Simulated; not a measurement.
System: bcc Fe. Method: PBE (plane waves, PAW).

A relaxed, unreconstructed slab of the (111) face has 18 atoms, two equal faces of 13.890 Å² each and an energy of -80643.9619 eV. A bulk cell of 3 atoms with the same orientation and in-plane k mesh has -13441.4625 eV. Energies are extrapolated to zero smearing.

Settings: plane-wave cutoff 500 eV, 18×18×1 k mesh (along the axes of the cell as run), Fermi–Dirac smearing 0.1 eV, spin-polarised with parallel moments, scalar-relativistic PAW data made under PBE.

Worked out: γ = (E_slab − N E_bulk per atom)/2A = [-80643.9619 − 18 × (-13441.4625/3)]/(2 × 13.890) = 0.1733 eV/Å². With 16.022 J/m² per eV/Å² this is 2.78 J/m², or 2.41 eV per surface cell and face.

Note: a magnet's gap depends somewhat on the PAW data.
